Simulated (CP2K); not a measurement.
**CH4OSi (SMILES CO[SiH]): PBE0-D4/cc-pVDZ (lebedev grid 302, ngrids 4, radial grid 100)**

Aim: the energy difference between two shapes of CH4OSi at PBE0-D4/cc-pVDZ (lebedev grid 302, ngrids 4, radial grid 100), from 2 runs. 

The results are computed with CP2K 2026.2.

3 further runs of the same task are left out: 1 that didn't finish, 2 set aside as unsound or not needed. Runs told in other sessions of the task aren't counted.

## Step 1: Starting point

The species is CH4OSi (7 atoms), meant as a singlet with charge 0. As SMILES, `CO[SiH]`. The shape is that of a PBE0-D4/def2-TZVP optimisation. This is one conformer, not always the lowest.

Bond lengths: C1–O2 1.410 Å, O2–Si3 1.639 Å, C1–H4 1.093 Å, C1–H5 1.095 Å, C1–H6 1.092 Å, Si3–H7 1.552 Å. Angles: C1–O2–Si3 130.6°, O2–C1–H4 109.2°, O2–C1–H5 111.0°, O2–C1–H6 109.2°, O2–Si3–H7 97.2°, H4–C1–H5 109.4°, H4–C1–H6 108.5°, H5–C1–H6 109.5°.

## Step 2: Energy and gradient at PBE0-D4/cc-pVDZ (lebedev grid 302, ngrids 4, radial grid 100)

The input, molecule.pdb:

```
HETATM    1 C    MOL A   1      -0.512   0.486  -0.338  1.00  0.00           C
HETATM    2 O    MOL A   1      -0.443  -0.446   0.718  1.00  0.00           O
HETATM    3 Si   MOL A   1       0.797  -1.387   1.230  1.00  0.00          SI
HETATM    4 H    MOL A   1      -1.296   0.181  -1.036  1.00  0.00           H
HETATM    5 H    MOL A   1       0.444   0.548  -0.869  1.00  0.00           H
HETATM    6 H    MOL A   1      -0.769   1.468   0.065  1.00  0.00           H
HETATM    7 H    MOL A   1       1.842  -0.916   0.184  1.00  0.00           H
END
```

The input, gas.inp:

```
&GLOBAL
    PROJECT_NAME gas
    RUN_TYPE ENERGY_FORCE
    PRINT_LEVEL MEDIUM
&END GLOBAL

&FORCE_EVAL
    METHOD Quickstep
    &DFT
        BASIS_SET_FILE_NAME ./cc_pvdz.basis
        POTENTIAL_FILE_NAME POTENTIAL
        CHARGE 0
        MULTIPLICITY 1
        &QS
            METHOD GAPW
            EPS_DEFAULT 1.0E-10
        &END QS
        &MGRID
            CUTOFF 220
            REL_CUTOFF 50
            NGRIDS 4
        &END MGRID
        &POISSON
            PERIODIC NONE
            POISSON_SOLVER MULTIPOLE
        &END POISSON
        &SCF
            SCF_GUESS ATOMIC
            EPS_SCF 5.0E-07
            MAX_SCF 100
            ADDED_MOS 10
            &DIAGONALIZATION
                ALGORITHM STANDARD
            &END DIAGONALIZATION
            &MIXING
                METHOD DIRECT_P_MIXING
                ALPHA 0.4
            &END MIXING
        &END SCF
        &XC
            &XC_FUNCTIONAL
                &PBE
                    SCALE_X 0.75
                    SCALE_C 1.0
                &END PBE
            &END XC_FUNCTIONAL
            &HF
                FRACTION 0.25
                &SCREENING
                    EPS_SCHWARZ 1.0E-09
                    SCREEN_ON_INITIAL_P F
                &END SCREENING
                &INTERACTION_POTENTIAL
                    POTENTIAL_TYPE COULOMB
                &END INTERACTION_POTENTIAL
                &MEMORY
                    MAX_MEMORY 1050
                &END MEMORY
            &END HF
            &VDW_POTENTIAL
                POTENTIAL_TYPE PAIR_POTENTIAL
                &PAIR_POTENTIAL
                    TYPE DFTD4
                    REFERENCE_FUNCTIONAL PBE0
                &END PAIR_POTENTIAL
            &END VDW_POTENTIAL
        &END XC
        &PRINT
            &MOMENTS
                PERIODIC F
                REFERENCE COM
                MAX_MOMENT 1
            &END MOMENTS
            &MO ON
                ENERGIES T
                OCCUPATION_NUMBERS T
                NDIGITS 6
                &EACH
                    QS_SCF 0
                &END EACH
                ADD_LAST NUMERIC
            &END MO
            &HIRSHFELD OFF
            &END HIRSHFELD
        &END PRINT
    &END DFT
    &SUBSYS
        &CELL
            ABC [angstrom] 10.1 9.9 9.3
            PERIODIC NONE
        &END CELL
        &TOPOLOGY
            COORD_FILE_NAME molecule.pdb
            COORD_FILE_FORMAT PDB
            CONN_FILE_FORMAT OFF
            &CENTER_COORDINATES
            &END CENTER_COORDINATES
        &END TOPOLOGY
        &KIND C
            BASIS_SET cc-pVDZ
            POTENTIAL ALL
            LEBEDEV_GRID 302
            RADIAL_GRID 100
        &END KIND
        &KIND O
            BASIS_SET cc-pVDZ
            POTENTIAL ALL
            LEBEDEV_GRID 302
            RADIAL_GRID 100
        &END KIND
        &KIND Si
            BASIS_SET cc-pVDZ
            POTENTIAL ALL
            LEBEDEV_GRID 302
            RADIAL_GRID 100
        &END KIND
        &KIND H
            BASIS_SET cc-pVDZ
            POTENTIAL ALL
            LEBEDEV_GRID 302
            RADIAL_GRID 100
        &END KIND
    &END SUBSYS
    &PRINT
        &FORCES ON
        &END FORCES
    &END PRINT
&END FORCE_EVAL
```

The run is started by

```console
$ OMP_NUM_THREADS=1 cp2k.psmp gas.inp > gas.out
```

Log:

```text
CP2K| version string:                                       CP2K version 2026.2
[...]
 GLOBAL| Method name                                                        CP2K
[...]
 GLOBAL| Run type                                                   ENERGY_FORCE
[...]
 DFT| Spin restricted Kohn-Sham (RKS) calculation                            RKS
 DFT| Multiplicity                                                             1
[...]
 DFT| Charge                                                                   0
[...]
 FUNCTIONAL| PBE:
[...]
 QS| Method:                                                                GAPW
[...]
 QS| Density cutoff [a.u.]:                                                110.0
[...]
 QS| Relative density cutoff [a.u.]:                                        25.0
[...]
                             - Atoms:                                          7
[...]
                             - Spherical basis functions:                     66
[...]
 Number of electrons:                                                         32
[...]
     1 P_Mix/Diag. 0.40E+00    4.8     0.84851085      -405.2800654786 -4.05E+02
[...]
    14 DIIS/Diag.  0.12E-06    0.8     0.00000029      -404.9462298582 -3.87E-12
  *** SCF run converged in    14 steps ***
[...]
  Overlap energy of the core charge distribution:               0.00000245034614
  Self energy of the core charge distribution:               -233.32516992712488
  Core Hamiltonian energy:                                   -173.62695742329123
  Hartree energy:                                              66.76755899545847
  Exchange-correlation energy:                                 -8.38760425702748
  Hartree-Fock Exchange energy:                                -8.78965942458072
  Dispersion energy:                                           -0.00335666545162
[...]
                     Mulliken Population Analysis
 #  Atom  Element  Kind  Atomic population                           Net charge
       1     C        1          5.907047                              0.092953
       2     O        2          8.405108                             -0.405108
       3     SI       3         13.712633                              0.287367
       4     H        4          0.943109                              0.056891
       5     H        4          0.956439                              0.043561
       6     H        4          0.943531                              0.056469
       7     H        4          1.132133                             -0.132133
 # Total charge                             32.000000                  0.000000
[...]
  Dipole moment [Debye]
    X= -0.1382195E+00 Y=  0.1232735E+01 Z= -0.1373186E+01  Total=      1.8505079
  Decoupling Energy:                                               0.0001065556
 ENERGY| Total FORCE_EVAL ( QS ) energy [hartree]           -404.946229858187507
 FORCES| Atomic forces [hartree/bohr]
 FORCES|   Atom     x               y               z               |f|
 FORCES|      1  5.06653110E-04 -2.49063010E-03  1.70160319E-03   3.05865806E-03
 FORCES|      2 -1.74135345E-02  1.09471779E-02 -5.12837199E-03   2.11983982E-02
 FORCES|      3  1.53279047E-02 -1.43710202E-02  1.00716300E-02   2.33003994E-02
 FORCES|      4 -3.98268047E-03 -1.33493712E-03 -3.26834148E-03   5.32220414E-03
 FORCES|      5  5.01683883E-03  5.68199809E-04 -3.00799669E-03   5.87703725E-03
 FORCES|      6 -1.58202022E-03  5.29240424E-03  2.21639517E-03   5.95186846E-03
 FORCES|      7  2.80401802E-03  1.06713485E-03 -2.49917991E-03   3.90476556E-03
 FORCES| Sum     6.77179432E-04 -3.21670676E-04  8.57382532E-05
 FORCES| Total atomic force                                       7.54582702E-04
[...]
```

It took 39 s on 1 thread of Arm Neoverse V2, shared host; peak memory 0.46 GiB.

## Step 3: The distorted shape

The input, molecule.pdb:

```
HETATM    1 C    MOL A   1      -0.541   0.398  -0.317  1.00  0.00           C
HETATM    2 O    MOL A   1      -0.431  -0.352   0.760  1.00  0.00           O
HETATM    3 Si   MOL A   1       0.643  -1.487   1.327  1.00  0.00          SI
HETATM    4 H    MOL A   1      -1.244   0.196  -0.999  1.00  0.00           H
HETATM    5 H    MOL A   1       0.417   0.517  -0.863  1.00  0.00           H
HETATM    6 H    MOL A   1      -0.757   1.329   0.077  1.00  0.00           H
HETATM    7 H    MOL A   1       1.797  -0.942   0.053  1.00  0.00           H
END
```

The input, run.inp:

```
&GLOBAL
    PROJECT_NAME run
    RUN_TYPE ENERGY_FORCE
    PRINT_LEVEL MEDIUM
&END GLOBAL

&FORCE_EVAL
    METHOD QUICKSTEP
    &DFT
        BASIS_SET_FILE_NAME ./cc_pvdz.basis
        POTENTIAL_FILE_NAME POTENTIAL
        &QS
            METHOD GAPW
            EPS_DEFAULT 1.0E-10
        &END QS
        &MGRID
            CUTOFF 220
            REL_CUTOFF 50
            NGRIDS 4
        &END MGRID
        &POISSON
            PERIODIC NONE
            POISSON_SOLVER MULTIPOLE
        &END POISSON
        &SCF
            SCF_GUESS ATOMIC
            EPS_SCF 5.0E-07
            MAX_SCF 100
            ADDED_MOS 10
            &DIAGONALIZATION
                ALGORITHM STANDARD
            &END DIAGONALIZATION
            &MIXING
                METHOD DIRECT_P_MIXING
                ALPHA 0.4
            &END MIXING
        &END SCF
        &XC
            &XC_FUNCTIONAL
                &PBE
                    SCALE_X 0.75
                    SCALE_C 1.0
                &END PBE
            &END XC_FUNCTIONAL
            &HF
                FRACTION 0.25
                &SCREENING
                    EPS_SCHWARZ 1.0E-09
                &END SCREENING
                &MEMORY
                    MAX_MEMORY 1050
                &END MEMORY
            &END HF
            &VDW_POTENTIAL
                POTENTIAL_TYPE PAIR_POTENTIAL
                &PAIR_POTENTIAL
                    TYPE DFTD4
                    REFERENCE_FUNCTIONAL PBE0
                &END PAIR_POTENTIAL
            &END VDW_POTENTIAL
        &END XC
        &PRINT
            &MOMENTS
                PERIODIC F
                REFERENCE COM
                MAX_MOMENT 1
            &END MOMENTS
            &MO ON
                ENERGIES T
                OCCUPATION_NUMBERS T
                NDIGITS 6
                &EACH
                    QS_SCF 0
                &END EACH
                ADD_LAST NUMERIC
            &END MO
            &HIRSHFELD OFF
            &END HIRSHFELD
        &END PRINT
    &END DFT
    &SUBSYS
        &CELL
            ABC 10 9.8 9.3
            PERIODIC NONE
        &END CELL
        &TOPOLOGY
            COORD_FILE_NAME molecule.pdb
            COORD_FILE_FORMAT PDB
            CONN_FILE_FORMAT OFF
            &CENTER_COORDINATES
            &END CENTER_COORDINATES
        &END TOPOLOGY
        &KIND C
            BASIS_SET cc-pVDZ
            POTENTIAL ALL
            LEBEDEV_GRID 302
            RADIAL_GRID 100
        &END KIND
        &KIND O
            BASIS_SET cc-pVDZ
            POTENTIAL ALL
            LEBEDEV_GRID 302
            RADIAL_GRID 100
        &END KIND
        &KIND Si
            BASIS_SET cc-pVDZ
            POTENTIAL ALL
            LEBEDEV_GRID 302
            RADIAL_GRID 100
        &END KIND
        &KIND H
            BASIS_SET cc-pVDZ
            POTENTIAL ALL
            LEBEDEV_GRID 302
            RADIAL_GRID 100
        &END KIND
    &END SUBSYS
    &PRINT
        &FORCES ON
        &END FORCES
    &END PRINT
&END FORCE_EVAL
```

The run is started by

```console
$ OMP_NUM_THREADS=1 cp2k.psmp -i run.inp -o run.out
```

Log (excerpt; [...] marks lines left out):

```text
CP2K| version string:                                       CP2K version 2026.2
[...]
 GLOBAL| Method name                                                        CP2K
[...]
 GLOBAL| Run type                                                   ENERGY_FORCE
[...]
 DFT| Spin restricted Kohn-Sham (RKS) calculation                            RKS
 DFT| Multiplicity                                                             1
[...]
 DFT| Charge                                                                   0
[...]
 FUNCTIONAL| PBE:
[...]
 QS| Method:                                                                GAPW
[...]
 QS| Density cutoff [a.u.]:                                                110.0
[...]
 QS| Relative density cutoff [a.u.]:                                        25.0
[...]
                             - Atoms:                                          7
[...]
                             - Spherical basis functions:                     66
[...]
 Number of electrons:                                                         32
[...]
     1 P_Mix/Diag. 0.40E+00    4.8     0.91183460      -405.3895649406 -4.05E+02
[...]
    15 DIIS/Diag.  0.21E-06    0.8     0.00000036      -404.9117304066  1.14E-13
  *** SCF run converged in    15 steps ***
[...]
  Overlap energy of the core charge distribution:               0.00001256290544
  Self energy of the core charge distribution:               -233.32516992712488
  Core Hamiltonian energy:                                   -173.41497483837520
  Hartree energy:                                              66.63003511175742
  Exchange-correlation energy:                                 -8.41846461008914
  Hartree-Fock Exchange energy:                                -8.79951210732053
  Dispersion energy:                                           -0.00361975536768
[...]
                     Mulliken Population Analysis
 #  Atom  Element  Kind  Atomic population                           Net charge
       1     C        1          5.836608                              0.163392
       2     O        2          8.379558                             -0.379558
       3     SI       3         13.676686                              0.323314
[...]
 ENERGY| Total FORCE_EVAL ( QS ) energy [hartree]           -404.911730406587537
[...]
```

Wall time 39 s (1 thread of Arm Neoverse V2, shared host); peak memory 0.44 GiB.

## Step 4: Summary of results

At PBE0-D4/cc-pVDZ (lebedev grid 302, ngrids 4, radial grid 100):

| quantity | value |
| --- | --- |
| first shape: total energy | -404.94623 Eh |
| first shape: dipole moment | 1.85 D |
| first shape: HOMO energy | -6.43 eV |
| first shape: LUMO energy | -1.81 eV |
| first shape: HOMO–LUMO gap | 4.62 eV |
| first shape: dispersion energy | -8.81 kJ/mol |
| first shape: largest force on an atom | 1.198 eV/Å |
| distorted shape: total energy | -404.91173 Eh |
| distorted shape: dipole moment | 0.97 D |
| distorted shape: HOMO energy | -6.64 eV |
| distorted shape: LUMO energy | -2.07 eV |
| distorted shape: HOMO–LUMO gap | 4.56 eV |
| distorted shape: dispersion energy | -9.50 kJ/mol |
| distorted shape: largest force on an atom | 4.716 eV/Å |
| energy change with the atoms displaced | 0.939 eV |

With the atoms displaced the energy rises by 0.94 eV (90.6 kJ/mol). The first shape isn't relaxed at this level, so the change isn't measured from a minimum. The largest force (first shape) is 1.20 eV/Å: the shape isn't a stationary point for this species at this level.
